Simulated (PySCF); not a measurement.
**Property card for cyclobutanecarbaldehyde, `O=CC1CCC1`**

Cyclobutanecarbaldehyde, C₅H₈O.
Bonds: O1–C2 (double), C2–C3, C3–C4, C4–C5, C5–C6, C3–C6. Hydrogens: H7 on C2; H8 on C3; H9, H10 on C4; H11, H12 on C5; H13, H14 on C6.

Some functional groups and rings: aldehyde and cyclobutane ring.

**PBE0-D3(BJ)/def2-SVP geometry optimisation, gas phase (PySCF)**

| Property | Result |
| --- | --- |
| Point group | C1 |
| Rotational constants A, B, C | 7.820, 2.628, 2.290 GHz |

From PBE0/def2-SVPD ground state, ΔSCF and vertical TDDFT (core frozen in the response) (PySCF):

| Property | Result |
| --- | --- |
| Dipole moment | 2.91 D |
| HOMO energy | -7.39 eV |
| LUMO energy | -0.77 eV |
| HOMO–LUMO gap | 6.62 eV |
| Lowest singlet excitation | 4.30 eV (289 nm, f = 0.000) |
| Strongest line among the 10 lowest singlet transitions | S6 at 7.45 eV (166 nm, f = 0.059) |
| Lowest triplet excitation (Tamm–Dancoff) | 3.66 eV |
| Static isotropic polarisability | 60.7 au |
| Vertical ionisation energy | 9.60 eV |
| Electronic spatial extent ⟨r²⟩ about the centre of nuclear charge | 584 bohr² |

From CAM-B3LYP/pcSseg-2 ground state and GIAO shieldings, non-relativistic (PySCF):

| Property | Result |
| --- | --- |
| 13C chemical shifts (computed TMS as zero) by class | 213.8 (C2), 49.1 (C3), 21.3 (C4/C6), 17.6 (C5) ppm |
| 1H chemical shifts (computed TMS as zero) by class | 9.87 (H7), 3.15 (H8), 2.43 (H9/H14), 2.08 (H11), 1.92 (H10/H13), 1.75 (H12) ppm |
| Isotropic shieldings of nuclei other than C and H, by class | -334 (O1) ppm |

From B3LYP/pcJ-1 indirect spin-spin coupling, non-relativistic, gas phase; spin–dipole term left out (PySCF):

| Item | Value |
| --- | --- |
| Largest of the computed one-bond spin–spin couplings (means over like bonds) | 13C–1H +171.9 (C2–H7), 13C–1H +145.0 (C4–H10 and 1 like it), 13C–1H +144.2 (C5–H12), 13C–1H +141.2 (C4–H9 and 1 like it), 13C–1H +139.7 (C3–H8), 13C–1H +139.2 (C5–H11), 13C–13C +42.7 (C2–C3), 17O–13C +33.9 (O1–C2) Hz |

From delta-SCF UKS SCAN, pcX-2 on the ionised atom, pcseg-1 elsewhere, spin-free X2C (PySCF):

| Property | Result |
| --- | --- |
| Core binding energies | C1s 290.7 (C5), C1s 290.9 (C4/C6), C1s 290.9 (C3), C1s 293.3 (C2), O1s 537.9 (O1) eV |

Monoisotopic mass (most abundant isotopes): 84.0575 u.

The polarisability is 9.00 Å³ as a volume (1 au = 0.148185 Å³), or 1.32 au for each of the 46 electrons. The 10 singlets span 4.30 to 8.44 eV, and their oscillator strengths add up to 0.25. The dipole matches unit charges of opposite sign 0.61 Å apart (1 e·Å = 4.8032 D). No computed singlet falls in the visible range (750 to 380 nm, 1.65 to 3.26 eV); S1 lies 1.04 eV above its blue end. The vertical singlet–triplet gap S1 − T1 is 0.64 eV (TDDFT singlet less Tamm–Dancoff triplet; S1: HOMO→LUMO, weight 0.98; T1: HOMO→LUMO, weight 0.97). The ΔSCF ionisation energy exceeds −ε(HOMO) by 2.21 eV with PBE0.

 NMR classes are plain means over equivalent atoms (diastereotopic ones count apart unless rotation or inversion swaps them), as if these changed places fast; in this geometry the members of some classes differ.

For the geometry optimisation (PBE0-D3(BJ)/def2-SVP), hardware: one thread, Arm Neoverse V1 (shared host). Cost: 1.7 min of wall time.

Shape of the structure used: `[O:1]=[CH:2][CH:3]1[CH2:4][CH2:5][CH2:6]1`: O1–C2–C3–C4 105°.

One conformer stands for the species.
